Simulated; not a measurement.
# SiH₂Cl (doublet): trial inputs and their diagnosis at distance Cl1–H2 along a hydrogen transfer = 1.709 Å

1 input is run for SiH₂Cl (doublet) as typed; the log has to tell whether the result can be used and what must change.

Program: an electronic-structure code, Gaussian basis. Level of theory: the settings change from run to run. These are calculated values, not measurements.

8 further runs of the same task are left out: 8 that didn't finish.

### 1 The system

The geometry derives from fragments relaxed apart (PBE0/def2-TZVP) and kept rigid, so it is no stationary point. A hydrogen atom is moved between rigid fragments.

4 atoms, charge 0, spin multiplicity 2.

Atoms are counted from 1 here; the program's logs count them from 0.

Bond lengths: Si3–H4 1.532 Å.

Geometry (Å):

```xyz
4
ClH2Si
Cl   -1.57327    0.02275    0.00000
H     0.13573    0.02275    0.00000
Si    1.89873    0.02275    0.00000
H     2.29517   -1.45677    0.00000
```

### 2 Attempt 1

in.yaml

```yaml
crystal:
  periodic: [false, false, false]
  atoms:
    - {symbol: Cl, position_ang: [-1.573267, 0.022748, 0.000000]}
    - {symbol: H, position_ang: [0.135733, 0.022748, 0.000000]}
    - {symbol: Si, position_ang: [1.898733, 0.022748, 0.000000]}
    - {symbol: H, position_ang: [2.295167, -1.456765, 0.000000]}
basis:
  gaussian: {orbitals: cc-pVDZ}
correlation: {active_space: {window: {electrons: 3, orbitals: 3}}}
magnetization: {spin_polarized: true, initial_magnetization: 1}
```

Launch:

```console
$ dft run in.yaml --threads 1 --pin off --events-out ev --progress --plain --max-ram 2393MiB
```

Standard output:

```text
Error: invalid value for `correlation.active_space`: it starts from restricted Hartree–Fock orbitals; set hamiltonian.xc: hf without magnetization.spin_polarized
```

Wall time 0.03 s (1 thread of Intel Xeon Platinum 8375C at 2.90GHz, shared host).

What is wrong: The run was refused. An active space is asked on unrestricted orbitals. To mend it, drop spin_polarized: true.

### 3 How the runs ended

| attempt | level | ended | cause | time |
| --- | --- | --- | --- | --- |
| 1 | CASSCF(3,3)/cc-pVDZ | refused | an active space is asked on unrestricted orbitals | 0.03 s |

1 refused.
